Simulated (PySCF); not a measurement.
Consider `C#CC1CCC1` (C6H8). Coordinates in Å; atoms count from 1 in this order:
```
C     2.8403   -0.3362   -0.1276
C     1.6833   -0.1835   -0.3961
C     0.2790   -0.0015   -0.6628
C    -0.6804   -1.0116    0.0070
C    -1.5284    0.1582    0.5264
C    -0.4217    1.1381    0.1117
H     3.8585   -0.4694    0.0866
H     0.1178    0.0703   -1.7411
H    -0.1959   -1.5741    0.8027
H    -1.1781   -1.7058   -0.6669
H    -2.4495    0.2965   -0.0371
H    -1.7660    0.1352    1.5879
H    -0.7330    1.9915   -0.4871
H     0.1729    1.4913    0.9521
```

Computed at M06-2X/ma-def2-TZVP // GFN2-xTB with PySCF (density fitting, grid level 3). Thermal corrections: GFN2-xTB frequencies, unscaled, ideal gas at 298.15 K and 1 bar, quasi-RRHO entropy.

(1) Rank these of its positions by gas-phase deprotonation enthalpy, most acidic first.
A. C1 (alkyne carbon)
B. C4 (methylene carbon)

Not ranked, since the method can't order them against a listed neighbour: C3 (1599 kJ/mol), C5 (1701 kJ/mol).

(2) For C4 (methylene carbon), what are ΔE (electronic) and ΔG(298 K) of the loss of the proton?

(3) Of those listed, which site of deprotonation is favoured in dichloromethane (IEF-PCM), and by how much?

## Answers

(1) A (1581 kJ/mol), B (1697 kJ/mol).

(2) ΔE = 1738 and ΔG = 1664 kJ/mol, beside ΔH = 1697 kJ/mol. The product is `C#CC1[CH-]CC1`.

(3) C1 (alkyne carbon), by 142 kJ/mol over C4 (methylene carbon); the gas phase favours the same one.

Known limits: the order of C1 and C3, of C4 and C5 is undecided: the gaps lie inside the method's error (some 20 kJ/mol, one structure a species).

Timing: the PySCF run behind this (14 atoms in its input) needed 17 min on one thread of Arm Neoverse N1, with a peak memory of 0.77 GiB. The host was shared, so the time is rough.
